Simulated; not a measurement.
Born–Oppenheimer molecular dynamics of C₂H₄NO (8 atoms, charge -1, multiplicity 1). It starts from a relaxed structure.

These are results of RKS PBE-D4/def2-SVP, not measurements.

| Item | Value |
| --- | --- |
| ensemble | NVT, Nosé–Hoover chain |
| time step | 1 fs |
| steps asked | 150 |
| set temperature | 300 K |
| thermostat | time constant 20 fs, chain length 3 |
| seed | 369903 |

First frame:

```xyz
8
Properties=species:S:1:pos:R:3
C -0.037 0.931 -0.238
C 0.392 -0.481 0.199
N 1.489 -0.940 0.535
O -0.895 -1.277 0.134
H -0.486 0.935 -1.261
H -0.821 1.357 0.434
H 0.847 1.599 -0.230
H -0.490 -2.123 0.426
```

What does the run give?

All steps were run.

| Property | Result |
| --- | --- |
| steps done | 150 |
| time covered | 150 fs |
| mean temperature over the second half | 302 K |
| spread of the potential energy over the second half | 11.4 meV per atom |
| mean potential energy of the second half above the start | 29.3 meV per atom |

The conserved energy stayed within 1.2 meV per atom of its start (net change 0.34 meV per atom), so the integration is sound. A run of 0.15 ps of so small a system gives no equilibrium averages. Limits of this set-up: an anion without diffuse functions, the dipole of an ion depends on the origin.

What happens to the structure?

The same pairs are bonded in the first frame and the last. Pairs count as bonded within 1.25 times the sum of covalent radii (0.12 Å more for H–H). The details hang on the random start.

How do temperature and energy run in time?


| time (fs) | T (K) | potential energy less start (eV) | conserved less start (meV/atom) |
| --- | --- | --- | --- |
| 0.0 | 300 | 0.000 | 0.00 |
| 12.0 | 184 | 0.106 | 0.19 |
| 24.0 | 195 | 0.160 | 0.45 |
| 36.0 | 235 | 0.205 | 0.66 |
| 48.0 | 175 | 0.292 | 0.81 |
| 60.0 | 150 | 0.350 | 0.96 |
| 72.0 | 291 | 0.300 | 0.84 |
| 84.0 | 390 | 0.267 | 0.66 |
| 96.0 | 440 | 0.231 | 0.40 |
| 108.0 | 555 | 0.111 | 0.18 |
| 120.0 | 407 | 0.124 | 0.31 |
| 132.0 | 203 | 0.193 | 0.39 |
| 144.0 | 220 | 0.158 | 0.45 |

The run took 97 s on 1 thread of Intel(R) Xeon(R) Platinum 8559C (Emerald Rapids), on a shared host, peak memory 0.24 GiB.
